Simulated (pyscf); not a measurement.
# Four-centre exchange: H₃C–InH₂ (SMILES [CH3][InH2]) + H₂ (SMILES [H][H]) -> CH₄ (SMILES C) + InH₃ (SMILES [InH3])

Gas phase, singlet surface, charge 0. Bonds broken: C1–In2, H8–H9. Bonds formed: C1–H8, In2–H9. Single points on ωB97X-D3(BJ)/def2-SVP structures (PySCF, gas phase).

Transition state (Å):

```xyz
9

C      0.9215     0.5764    -0.4581
In    -0.7553    -0.6751     0.7323
H      1.0249    -0.0615    -1.3498
H      0.9046     1.6169    -0.8271
H      1.8112     0.4763     0.1819
H     -0.1661    -0.9374     2.3058
H     -1.7110    -1.4860    -0.4178
H     -0.3752     1.0800     0.1551
H     -1.3032     1.2205     0.6560
```

One imaginary mode, 1625i cm⁻¹; descent along it reached the two sides named.

```tsv
bond	change	reactant side (Å)	saddle	product side
C1–In2	breaks	2.160	2.407	3.1
H8–H9	breaks	0.763	1.064	2.8
C1–H8	forms	3.2	1.520	1.101
In2–H9	forms	2.7	1.975	1.729
```

Electronic energies relative to the separated reactants (eV):

| level | barrier | reaction energy | reverse barrier |
|---|---|---|---|
| ωB97X-D3(BJ)/def2-TZVP | 1.49 | -0.44 | 1.93 |
| PBE/def2-TZVP | 1.22 | -0.48 | 1.70 |
| r²SCAN/def2-TZVP | 1.26 | -0.49 | 1.75 |
| B3LYP-D3(BJ)/def2-TZVP | 1.43 | -0.51 | 1.94 |
| PBE0-D3(BJ)/def2-TZVP | 1.30 | -0.50 | 1.80 |
| M06-2X/def2-TZVP | 1.48 | -0.40 | 1.88 |
| ωB97M-D3(BJ)/def2-TZVP | 1.48 | -0.53 | 2.01 |
| HF/def2-TZVP | 2.05 | -0.74 | 2.79 |

With ωB97M-D3(BJ)/def2-TZVP energies and thermal terms (ideal gas, 1 atm, RRHO with modes under 100 cm⁻¹ raised to 100, one conformer), in eV:

```csv
T (K),ΔH‡,ΔH
298,1.50,-0.44
600,1.46,-0.50
900,1.45,-0.54
1200,1.46,-0.57
```

At the saddle there is also a short H–In contact that neither side keeps. This is the saddle that the search found; another between the same sides may lie lower. Elements past Kr carry the def2 core potentials, without spin-orbit coupling.
